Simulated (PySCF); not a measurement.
Match the calculated data to a structure.

All candidates are C4H6Cl2.

* Polarisability: 77.8 au [CAM-B3LYP/def2-SVPD]
* 13C NMR: chemical shifts (computed TMS as zero) by class: 144.3 (1 C), 128.8 (1 C), 48.4 (1 C), 21.7 (1 C) ppm [GIAO PBE0/pcSseg-1]
* Dipole: 2.35 D [CAM-B3LYP/def2-SVPD]
* Triplet: lowest triplet excitation (Tamm–Dancoff): 3.98 eV [TDA CAM-B3LYP/def2-SVPD]
* Rotational structure: rotational constants A, B, C: 3.207, 1.384, 1.042 GHz [GFN2-xTB]
* 1H NMR: chemical shifts (computed TMS as zero) by class: 6.06 (1 H), 4.34 (2 H), 1.99 (3 H) ppm [GIAO PBE0/pcSseg-1]

Gas-phase values; electronic properties from PySCF, density fitting. Levels stand in brackets. Geometry: GFN2-xTB, one conformer, isolated molecule. NMR values are class means; diastereotopic atoms form classes of their own.

Task: Which candidate is it?
A. `C/C=C(/Cl)CCl`
B. `C/C(=C/Cl)CCl`
C. `C=C(Cl)CCCl`
D. `ClC[C@@H]1C[C@@H]1Cl`

Result: B. It is `C/C(=C/Cl)CCl`. Numbering: `[CH3:1]/[C:2](=[CH:3]/[Cl:4])[CH2:5][Cl:6]`. Its formula, C4H6Cl2, gives 1 degree of unsaturation: 0 rings and 1 π bond in the structure found. 4 carbons fall into 4 classes; from least to most shielded: fully substituted alkene carbon [C2] (144.3 ppm), vinylic C–Cl carbon [C3] (128.8 ppm), sp3 C–Cl carbon [C5] (48.4 ppm), allylic carbon [C1] (21.7 ppm). Hydrogen classes from least to most shielded: 1 H on a vinylic C–Cl carbon, C3 (6.06 ppm), 2 H on an sp3 C–Cl carbon, C5 (4.34 ppm, a mean of values up to 1.2 ppm apart in this geometry), 3 H on an allylic carbon, C1 (1.99 ppm, a mean of values up to 0.8 ppm apart in this geometry). The optimised geometry has point group C1 and is an asymmetric top.

The others, at the same levels:
- `C/C=C(/Cl)CCl` fails: its computed 13C shifts are 141.3 (1 C), 140.1 (1 C), 51.5 (1 C), 18.4 (1 C) ppm, rotational constant A is 2.579 GHz (against 3.207 GHz) and smallest rotational constant is 1.108 GHz (against 1.042 GHz).
- `C=C(Cl)CCCl` fails: its computed 13C shifts are 150.7 (1 C), 124.4 (1 C), 48.1 (1 C), 47.7 (1 C) ppm, 1H shifts are 5.67 (1 H), 5.65 (1 H), 3.75 (2 H), 2.50 (2 H) ppm and rotational constant A is 3.817 GHz (against 3.207 GHz).
- `ClC[C@@H]1C[C@@H]1Cl` fails: its computed 13C shifts are 52.6 (1 C), 41.2 (1 C), 24.2 (1 C), 18.5 (1 C) ppm, 1H shifts are 4.11 (1 H), 3.41 (1 H), 3.20 (1 H), 1.30 (1 H), 1.13 (1 H), 0.63 (1 H) ppm and rotational constant A is 5.384 GHz (against 3.207 GHz).

Each candidate is one conformer, not necessarily the lowest. The conformers computed, where there is a choice (atom-mapped SMILES and torsion angles):
- `[CH3:1]/[C:2](=[CH:3]/[Cl:4])[CH2:5][Cl:6]`: C1–C2–C5–Cl6 -72°
- `[CH3:1]/[CH:2]=[C:3](/[Cl:4])[CH2:5][Cl:6]`: C2–C3–C5–Cl6 74°
- `[CH2:1]=[C:2]([Cl:3])[CH2:4][CH2:5][Cl:6]`: C1–C2–C4–C5 -109°, C2–C4–C5–Cl6 65°
- `[Cl:1][CH2:2][C@@H:3]1[CH2:4][C@@H:5]1[Cl:6]`: Cl1–C2–C3–C4 -82°

Wall times with 12 atoms in the input: PBE0/pcSseg-1 NMR shielding (4 runs), 17 to 32 s each; TDDFT CAM-B3LYP/def2-SVPD, 60 s. They ran on one thread of various Intel Xeon processors (where recorded). This isn't a like-for-like benchmark. Some hosts were shared with other jobs.
